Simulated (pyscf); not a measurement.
`[I]` [doublet] + `[CH3][CH3]` → `[CH3][I]` + `[CH3]` [doublet], a substitution at C (doublet surface; C–C broken, C–I formed). Structures and frequencies: ωB97X-D3(BJ)/def2-SVP in PySCF. Energies in kcal/mol from the separated reactants.

Small-basis levels: PySCF, no dispersion term, spherical d functions. AM1 to PM7: differences of heats of formation from MOPAC. Open shells are spin-unrestricted. 

```tsv
level	barrier	reaction energy
HF/6-31G*+LANL2DZ	59.3	+38.6
SVWN5/6-31G*+LANL2DZ	[?]	+39.9
BP86/6-31G*+LANL2DZ	[?]	+34.6
B3LYP/LANL2DZ	45.4	+33.8
B3LYP/6-31G*+LANL2DZ	46.9	+37.4
PBE/def2-SVP	41.4	+34.0
B3LYP/def2-SVP	47.5	+35.6
AM1	48.4	+28.1
PM6	41.4	+28.1
ωB97M-D3(BJ)/def2-TZVP	[?]	+35.3
```

### Question
What belongs in the gaps?

### Answer

- SVWN5/6-31G*+LANL2DZ, barrier: 37.3
- BP86/6-31G*+LANL2DZ, barrier: 40.3
- ωB97M-D3(BJ)/def2-TZVP, barrier: 49.9

Against the last row the barrier runs from -12.7 (SVWN5/6-31G*+LANL2DZ) to +9.4 kcal/mol (HF/6-31G*+LANL2DZ). At SVWN5/6-31G*+LANL2DZ this geometry lies under one side, so the entry may be no barrier of that level: it is a single point on another level's saddle. ωB97M-D3(BJ)/def2-TZVP has limits of its own. One saddle was located; it need not be the lowest between these sides. The angle at the attacked C is 180°. Left out: the spin-orbit lowering of I, which is large for Br, Se, Te and I. Iodine carries the def2 core potential in the def2 rows and the LANL2DZ one in the LANL2DZ rows, both without spin-orbit coupling.
